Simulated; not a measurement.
## Nudged elastic band run: CH₅B

Input file:

```yaml
crystal:
  periodic: [false, false, false]
  atoms:
    - { symbol: B, position_ang: [0.442465, -0.012422, 0.04142] }
    - { symbol: C, position_ang: [0.80974, -0.062572, 1.553227] }
    - { symbol: H, position_ang: [-0.002622, -0.377622, 2.21563] }
    - { symbol: H, position_ang: [1.72288, -0.619047, 1.787077] }
    - { symbol: H, position_ang: [1.023325, 0.990358, 1.816603] }
    - { symbol: H, position_ang: [1.292567, -0.091269, -0.803825] }
    - { symbol: H, position_ang: [-0.689855, 0.172575, -0.314831] }
basis:
  gaussian: { orbitals: "6-31G*" }
hamiltonian:
  xc: pbe0
neb:
  order_check: false
  images: 5
  f_tol: 0.05
  max_iterations: 60
  final_atoms:
    - { symbol: B, position_ang: [-0.14535443, -0.01106069, -1.23609236] }
    - { symbol: C, position_ang: [1.17136099, -0.04598467, 1.613605] }
    - { symbol: H, position_ang: [0.1961807, -0.43953121, 1.91235419] }
    - { symbol: H, position_ang: [1.96227884, -0.63230831, 2.08811045] }
    - { symbol: H, position_ang: [1.25366721, 1.00064003, 1.91690618] }
    - { symbol: H, position_ang: [1.29568603, -0.12008471, 0.52187085] }
    - { symbol: H, position_ang: [-1.13531933, 0.24833056, -0.5214533] }
  initial_path:
    images:
      - { positions_ang: [[0.442465, -0.012422, 0.04142], [0.80974, -0.062572, 1.553227], [-0.002622, -0.377622, 2.21563], [1.72288, -0.619047, 1.787077], [1.023325, 0.990358, 1.816603], [1.292567, -0.091269, -0.803825], [-0.689855, 0.172575, -0.314831]] }
      - { positions_ang: [[0.29639336, -0.00404394, 0.0266135], [0.89225152, -0.04432603, 1.52106465], [0.01623245, -0.35637552, 2.08364959], [1.75473792, -0.65516427, 1.79942828], [1.11361739, 0.99604432, 1.82368189], [1.32631027, -0.05953296, -0.54833312], [-0.80104291, 0.1233994, -0.4108038]] }
      - { positions_ang: [[0.15032171, 0.00433413, 0.011807], [0.97476304, -0.02608005, 1.48890231], [0.0350869, -0.33512905, 1.95166918], [1.78659584, -0.69128153, 1.81177957], [1.20390979, 1.00173063, 1.83076078], [1.36005353, -0.02779692, -0.29284124], [-0.91223081, 0.07422379, -0.5067766]] }
      - { positions_ang: [[0.00425007, 0.01271219, -0.0029995], [1.05727456, -0.00783408, 1.45673996], [0.05394135, -0.31388257, 1.81968877], [1.81845376, -0.7273988, 1.82413085], [1.29420218, 1.00741695, 1.83783967], [1.3937968, 0.00393912, -0.03734936], [-1.02341872, 0.02504819, -0.60274939]] }
      - { positions_ang: [[-0.0456181, 0.0047879, -0.41403045], [1.09530337, -0.02055094, 1.50902831], [0.10135447, -0.35576545, 1.85057724], [1.86639545, -0.69570197, 1.91212405], [1.28069052, 1.00515797, 1.86419518], [1.36109321, -0.03740216, 0.14905737], [-1.06071892, 0.09947565, -0.57565069]] }
      - { positions_ang: [[-0.09548626, -0.00313639, -0.82506141], [1.13333218, -0.03326781, 1.56131665], [0.14876758, -0.39764833, 1.88146571], [1.91433714, -0.66400514, 2.00011725], [1.26717886, 1.002899, 1.89055068], [1.32838962, -0.07874343, 0.33546411], [-1.09801913, 0.1739031, -0.548552]] }
      - { positions_ang: [[-0.14535443, -0.01106069, -1.23609236], [1.17136099, -0.04598467, 1.613605], [0.1961807, -0.43953121, 1.91235419], [1.96227884, -0.63230831, 2.08811045], [1.25366721, 1.00064003, 1.91690618], [1.29568603, -0.12008471, 0.52187085], [-1.13531933, 0.24833056, -0.5214533]] }
```

Command:

```bash
$ dft run input.yaml --threads 1 --pin off --max-ram 2048MiB --backend cpu --events-out ev --progress --plain --runs-dir out
```

Output, in part (warnings, iteration lines, the closing report on the highest movable image, with atoms numbered from 0):

```
NEB end point (image 0): max|allowed force component| = 1.747e-3 eV/Å (the criterion of neb.relax_end_points is 1.000e-2)
NEB end point (image 6): max|allowed force component| = 2.281e-2 eV/Å (the criterion of neb.relax_end_points is 1.000e-2)
NEB iter   1: max|band force component| = 9.774e0 eV/Å  barrier→ = 6.2647 eV  barrier← = 2.3015 eV  Δτ_max = 0.2000 Å  (153 SCF iters)
NEB iter   2: max|band force component| = 3.413e0 eV/Å  barrier→ = 4.9527 eV  barrier← = 0.9894 eV  Δτ_max = 0.1895 Å  (129 SCF iters)
NEB iter   3: max|band force component| = 3.917e0 eV/Å  barrier→ = 4.5998 eV  barrier← = 0.6366 eV  Δτ_max = 0.0996 Å  (122 SCF iters)
NEB iter   4: max|band force component| = 2.052e0 eV/Å  barrier→ = 4.4342 eV  barrier← = 0.4709 eV  Δτ_max = 0.1016 Å  (118 SCF iters)
NEB iter   5: max|band force component| = 7.722e-1 eV/Å  barrier→ = 4.2653 eV  barrier← = 0.3020 eV  Δτ_max = 0.2000 Å  (117 SCF iters)
NEB iter   6: max|band force component| = 1.559e0 eV/Å  barrier→ = 4.3844 eV  barrier← = 0.4211 eV  Δτ_max = 0.0688 Å  (119 SCF iters)
NEB iter   7: max|band force component| = 5.665e-1 eV/Å  barrier→ = 4.3575 eV  barrier← = 0.3943 eV  CI = image 3  Δτ_max = 0.1002 Å  (112 SCF iters)
NEB iter   8: max|band force component| = 2.866e-1 eV/Å  barrier→ = 4.3599 eV  barrier← = 0.3967 eV  CI = image 3  Δτ_max = 0.1082 Å  (119 SCF iters)
NEB iter   9: max|band force component| = 2.777e-1 eV/Å  barrier→ = 4.3383 eV  barrier← = 0.3750 eV  CI = image 3  Δτ_max = 0.1985 Å  (116 SCF iters)
NEB iter  10: max|band force component| = 5.915e-1 eV/Å  barrier→ = 4.3565 eV  barrier← = 0.3932 eV  CI = image 3  Δτ_max = 0.0996 Å  (124 SCF iters)
NEB iter  11: max|band force component| = 9.420e-1 eV/Å  barrier→ = 4.3376 eV  barrier← = 0.3743 eV  CI = image 3  Δτ_max = 0.0502 Å  (113 SCF iters)
NEB iter  12: max|band force component| = 1.999e-1 eV/Å  barrier→ = 4.3328 eV  barrier← = 0.3695 eV  CI = image 3  Δτ_max = 0.0601 Å  (109 SCF iters)
NEB iter  13: max|band force component| = 1.214e-1 eV/Å  barrier→ = 4.3325 eV  barrier← = 0.3692 eV  CI = image 3  Δτ_max = 0.0183 Å  (104 SCF iters)
NEB iter  14: max|band force component| = 8.206e-2 eV/Å  barrier→ = 4.3324 eV  barrier← = 0.3691 eV  CI = image 3  Δτ_max = 0.0987 Å  (100 SCF iters)
NEB iter  15: max|band force component| = 1.402e-1 eV/Å  barrier→ = 4.3324 eV  barrier← = 0.3691 eV  CI = image 3  Δτ_max = 0.0503 Å  (100 SCF iters)
NEB iter  16: max|band force component| = 1.268e-2 eV/Å  barrier→ = 4.3324 eV  barrier← = 0.3691 eV  CI = image 3  Δτ_max = 0.0000 Å  (204 SCF iters)
Total energy: -1787.31837096 eV, -65.6827386450 hartree
Atom 0 at     0.233211    -0.039641    -0.543012 Å, force     0.000608    -0.000381    -0.000329 eV/Å
Atom 1 at     0.944964    -0.045758     1.435317 Å, force     0.000693     0.000195     0.001954 eV/Å
Atom 2 at     0.128258    -0.597472     1.903106 Å, force     0.000028     0.000153    -0.000312 eV/Å
Atom 3 at     1.911080    -0.438433     1.767625 Å, force    -0.000312    -0.000261    -0.000403 eV/Å
Atom 4 at     0.878629     1.024157     1.638037 Å, force    -0.000133    -0.000204    -0.000446 eV/Å
Atom 5 at     1.246373    -0.391880     0.173145 Å, force    -0.000747     0.000546    -0.000545 eV/Å
Atom 6 at    -0.744014     0.489027    -0.078917 Å, force    -0.000137    -0.000049     0.000081 eV/Å
Dipole moment:     0.027742     0.063994     0.469652 e Å
```

The forces met the threshold. Neighbouring images differ by up to 2.3 eV, so the band resolves the path poorly. A vibrational analysis at the climbing image gives one clearly imaginary mode, 995i cm⁻¹: a first-order saddle point. The orbitals stay closed-shell, which can raise the energy where a bond breaks towards radicals; this wasn't checked here.

Final band (atoms are numbered from 1 in the order of the input):

```csv
image,path coordinate (Å),energy (kJ/mol),B1–C2 (Å),B1–H6 (Å),C2–H6 (Å)
0,0.00,0.0,1.56,1.20,2.41
1,0.63,4.1,1.55,1.19,2.34
2,1.26,194.3,1.65,1.14,1.79
3,1.89,418.0,2.10,1.29,1.34
4,2.45,386.9,2.61,1.77,1.12
5,3.02,382.2,3.06,2.21,1.10
6,3.58,382.4,3.14,2.28,1.10
```

Time of the run: 67 s on 1 thread of Arm Neoverse V1 (shared host), peak memory 0.084 GiB.
